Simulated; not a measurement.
Input:

Input:
```yaml
crystal:
  periodic: [false, false, false]
  atoms:
    - {symbol: C, position_ang: [-0.02656740, -0.39643901, 0.74037214]}
    - {symbol: N, position_ang: [-0.04025319, 0.87186173, 0.00009760]}
    - {symbol: C, position_ang: [-0.04739019, -0.39723479, -0.73890413]}
    - {symbol: H, position_ang: [0.88684478, 1.28341918, -0.01317394]}
    - {symbol: H, position_ang: [-0.93332050, -0.60983971, 1.29271705]}
    - {symbol: H, position_ang: [-0.96932769, -0.61121579, -1.26527787]}
    - {symbol: H, position_ang: [0.88822522, -0.70100522, 1.23593203]}
    - {symbol: H, position_ang: [0.85309603, -0.70234775, -1.25968851]}
basis:
  gaussian:
    orbitals: def2-TZVPD
hamiltonian:
  xc: {name: PBE0}
total_charge: -1
magnetization: {spin_polarized: true, initial_magnetization: 1}
```

Problem. What final total energy does it print?

Solution. -133.75869 Eh (PBE0/def2-TZVPD). The basis has 156 functions. The system is the aziridine radical anion (doublet) at a fixed geometry. Aziridine does not bind an extra electron: here it is held by the finite basis, so the energy belongs to this basis and not to a bound anion.
